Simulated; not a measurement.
Program: an electronic-structure code.

Input file:

```yaml
crystal:
  periodic: [false, false, false]
  atoms:
    - { symbol: B, position_ang: [0.141273, 0.006691, 0.158038] }
    - { symbol: H, position_ang: [0.211263, -0.649678, 1.180818] }
    - { symbol: C, position_ang: [1.42197, 0.014832, -0.800046] }
    - { symbol: H, position_ang: [1.493706, -0.984032, -1.263709] }
    - { symbol: H, position_ang: [1.364089, 0.734855, -1.632462] }
    - { symbol: H, position_ang: [2.379547, 0.176016, -0.27718] }
    - { symbol: H, position_ang: [-0.949162, -0.018266, -0.389677] }
    - { symbol: S, position_ang: [0.016511, 1.964127, 0.893755] }
    - { symbol: H, position_ang: [1.063684, 2.017332, 1.754426] }
    - { symbol: H, position_ang: [-0.878081, 1.803223, 1.898337] }
basis:
  gaussian: { orbitals: cc-pVDZ }
hamiltonian:
  xc: r2scanh
  dispersion: d4
neb:
  order_check: false
  images: 1
  f_tol: 0.05
  max_iterations: 8
  climbing: true
  final_atoms:
    - { symbol: B, position_ang: [0.1392841, 1.01774888, -0.42355091] }
    - { symbol: H, position_ang: [-0.49841597, -1.21823342, 2.3093213] }
    - { symbol: C, position_ang: [1.4165481, 0.1830352, -0.74515378] }
    - { symbol: H, position_ang: [1.25099874, -0.86831627, -0.45493665] }
    - { symbol: H, position_ang: [1.57180781, 0.15644279, -1.83734593] }
    - { symbol: H, position_ang: [2.342831, 0.53427737, -0.27033457] }
    - { symbol: H, position_ang: [-0.9386168, 0.72430915, -0.87761126] }
    - { symbol: S, position_ang: [0.08777962, 2.47357456, 0.62301459] }
    - { symbol: H, position_ang: [1.400762, 2.52564953, 0.96164847] }
    - { symbol: H, position_ang: [-0.5081786, -0.46338779, 2.23724874] }
  initial_path:
    images:
      - { positions_ang: [[0.141273, 0.006691, 0.158038], [0.211263, -0.649678, 1.180818], [1.42197, 0.014832, -0.800046], [1.493706, -0.984032, -1.263709], [1.364089, 0.734855, -1.632462], [2.379547, 0.176016, -0.27718], [-0.949162, -0.018266, -0.389677], [0.016511, 1.964127, 0.893755], [1.063684, 2.017332, 1.754426], [-0.878081, 1.803223, 1.898337]] }
      - { positions_ang: [[-0.02434905, 0.03990481, -0.02356729], [-0.0370188, -0.01975036, 1.51522469], [1.36589096, -0.00193106, -0.81437056], [1.64173603, -1.05662904, -1.02332103], [1.26418068, 0.55002094, -1.77197749], [2.15767453, 0.47164683, -0.19722732], [-1.04850986, 0.11711531, -0.62447363], [0.17656097, 2.07956195, 0.74830155], [0.71975321, 2.03973543, 2.03793932], [0.04888132, 0.8454252, 1.67577175]] }
      - { positions_ang: [[0.1392841, 1.01774888, -0.42355091], [-0.49841597, -1.21823342, 2.3093213], [1.4165481, 0.1830352, -0.74515378], [1.25099874, -0.86831627, -0.45493665], [1.57180781, 0.15644279, -1.83734593], [2.342831, 0.53427737, -0.27033457], [-0.9386168, 0.72430915, -0.87761126], [0.08777962, 2.47357456, 0.62301459], [1.400762, 2.52564953, 0.96164847], [-0.5081786, -0.46338779, 2.23724874]] }
  n_images: 5
```

Command:

```bash
$ dft run input.yaml --threads 2 --pin off --max-ram 3072MiB --backend cpu --events-out ev --progress --plain --runs-dir out
```

Task: Does this input run?

Result: The input was rejected before any iteration.

```
Error: YAML parse error: error: line 41 column 3: unknown field `n_images`, expected one of images, spring, climbing, order_check, relax_end_points, f_tol, exx_force_gate, max_iterations, max_displacement, density_extrapolation, optimiser, initial_path, freeze_fraction, magnetization_jump, magnetization_bend, levels_near_fermi, parallel_images, constraints, final_atoms
  --> <input>:41:3
   |
39 |       - { positions_ang: [[-0.02434905, 0.03990481, -0.02356729], […
40 |       - { positions_ang: [[0.1392841, 1.01774888, -0.42355091], [-0…
41 |   n_images: 5
   |   ^ unknown field `n_images`, expected one of images, spring, climbing, order_check, relax_end_points, f_tol, exx_force_gate, max_iterations, max_displacement, density_extrapolation, optimiser, initial_path, freeze_fraction, magnetization_jump, magnetization_bend, levels_near_fermi, parallel_images, constraints, final_atoms
```

The r2SCANh-D4/cc-pVDZ path search behind this (10 atoms in its input) lasted 0.04 s of wall time on 2 threads of Arm Neoverse V1. The host was shared, and the program was a development build.
